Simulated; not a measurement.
Geometry (Å), basis def2-TZVPD:
```xyz
4

P     -0.04497     0.00048     0.09618
H     -0.06103     1.54423    -0.31742
H      1.16133    -0.10780    -0.65225
H     -0.42576    -1.44365    -0.47300
```

Output of a run of the program:

```
WARN dft: RAYON_NUM_THREADS=1 ignored (pool sized by the plan → 1); use --threads N
Functional definition: wB97X
integrals: 0.02 GiB planned
428 factors; their error is unknown
integrals: 0.05 GiB planned
178 factors; integrals over basis functions are off by at most 6.7e-6 eV
mean field: 0.18 GiB planned
mean field evaluation 1: about -9335.0999 eV, gradient 8.8e0 eV
mean field evaluation 2: about -9335.4223 eV, gradient 4.3e0 eV
mean field evaluation 4: about -9335.4779 eV, gradient 4.3e-1 eV
mean field evaluation 8: about -9335.4908 eV, gradient 1.3e-1 eV
mean field evaluation 16: about -9335.4908 eV, gradient 2.3e-5 eV
mean field -9335.49082879 eV, -343.0729601351 hartree, gradient 2.3e-5 eV, S^2 0.000000; 0 other end points of the search recorded, 0 dependent functions left out
reference -9335.49080456 eV, -343.0729592445 hartree; 9, 9 occupied and 61, 61 virtual orbitals, 428 factors
Total energy: -9335.49080456 eV, -343.0729592445 hartree
```

Write an input that produces this run.

Several could match; the one computed here: 
Input:
```yaml
crystal:
  periodic: [false, false, false]
  atoms:
    - {symbol: P, position_ang: [-0.04496903, 0.00048136, 0.09617846]}
    - {symbol: H, position_ang: [-0.06103425, 1.54423027, -0.31742499]}
    - {symbol: H, position_ang: [1.16133067, -0.10779988, -0.65224997]}
    - {symbol: H, position_ang: [-0.42576094, -1.44365083, -0.47300196]}
basis:
  gaussian:
    orbitals: def2-TZVPD
hamiltonian:
  xc: {name: wB97X}
```
